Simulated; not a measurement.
Antifluorite Mg2Ge, treated with r²SCANh (plane waves, PAW).

Input:

Input:
```yaml
crystal:
  lattice:
    - [0.0, 3.1870349622, 3.1870349622]
    - [3.1870349622, 0.0, 3.1870349622]
    - [3.1870349622, 3.1870349622, 0.0]
  atoms:
    - { symbol: Mg, position: [0.25, 0.25, 0.25] }
    - { symbol: Mg, position: [0.75, 0.75, 0.75] }
    - { symbol: Ge, position: [0.0, 0.0, 0.0] }
basis:
  ecutwfc: 520
  ecutrho_ratio: 4
  xc_grid: 3
kpoints:
  mp_grid: { grid: [8, 8, 8] }
hamiltonian:
  xc: r2scanh
  dispersion: none
  pseudopotentials: { kind: paw }
scf:
  occupations: { method: fermi_dirac, width: 0.01 }
  convergence: { dr2_threshold: 0.0000000003 }
output:
  forces: true
  stress: true
  eigenvalues: true
```

Output (set-up and result lines):

```
WARN output.stress: scf.exx.energy_threshold = 1e-6 eV is looser than the 3e-8 eV advised for a stress under a hybrid functional (1e-8 eV for each atom of the …
Crystal: 3 atoms, lattice volume = 64.743 Å³
Basis set: ecut = 520 eV, 1807 PW (Γ), exchange–correlation on 108×108×108 points (27 copies of the dense FFT grid, shifted against one another)
Bands: 21, of which v1, the nominal top of the filled ones, is band 17 counted from 1 (16 counted from 0)
Symmetry: 48 space group operations
Space group: Fm-3m (ITA 225), of the structure as read, at distance tolerance 4.0e-5 Å
k-points: 29 of 512
Functional: x = r2scan, c = r2scan; τ floored in thin density (d = 2e-4 eV/Å³), warm-up for x = 0.9 r2scan + 0.1 exact, c = r2scan; τ floored in thin density (d = 2e-4 eV/Å³)
SCF iter   1: F=—  HF=-8156.749975 eV  |F-HF|=—  |Δ(HF+E_count)|=         —  Δρ=6.63e-3  dr2=1.15e-2  dr2_τ=4.21e-3
SCF iter   2: F=—  HF=-8156.772375 eV  |F-HF|=—  |Δ(HF+E_count)|=   2.24e-2  Δρ=1.88e-3  dr2=1.21e-3  dr2_τ=5.56e-5
  ...
Crystal: 3 atoms, lattice volume = 64.743 Å³
Initial density: handed on by an earlier stage of this run
Functional: x = 0.9 r2scan + 0.1 exact, c = r2scan; τ floored in thin density (d = 2e-4 eV/Å³)
Crystal: 3 atoms, lattice volume = 64.743 Å³
SCF iter   3: F=—  HF=-8156.233793 eV  |F-HF|=—  |Δ(HF+E_count)|=   3.00e-8  Δρ=1.20e-6  dr2=1.78e-9  dr2_τ=1.24e-11
SCF iter   4: F=-8156.233793 eV  HF=-8156.233793 eV  |F-HF|=7.28e-11  |Δ(HF+E_count)|=  3.75e-10  Δρ=1.97e-7  dr2=3.35e-11  dr2_τ=4.19e-12
SCF 3 converged in 4 iterations: F = -8156.233793 eV  dr2 = 3.35e-11
Free energy (F): -8156.233793 eV
Internal energy: -8156.233793 eV  (E = F + TS)
E sigma→0 (E₀):  -8156.233793 eV
Fermi energy:    6.999995 eV
--- Forces (eV/Å), atoms counted from 1 ---
  atom   1  Mg    -0.00000000    -0.00000000    -0.00000000
  atom   2  Mg    -0.00000000    -0.00000000    -0.00000000
  atom   3  Ge    -0.00000000     0.00000000    -0.00000000
--- Stress (GPa, compression-positive) ---
       -0.364834      -0.000000       0.000000
       -0.000000      -0.364834       0.000000
       -0.000000       0.000000      -0.364834
  P = ⅓ Tr σ = -0.3648 GPa (-3.648 kbar)
```

The cell is one volume of an energy–volume scan, off the minimum.

The PAW data were made under PBE.
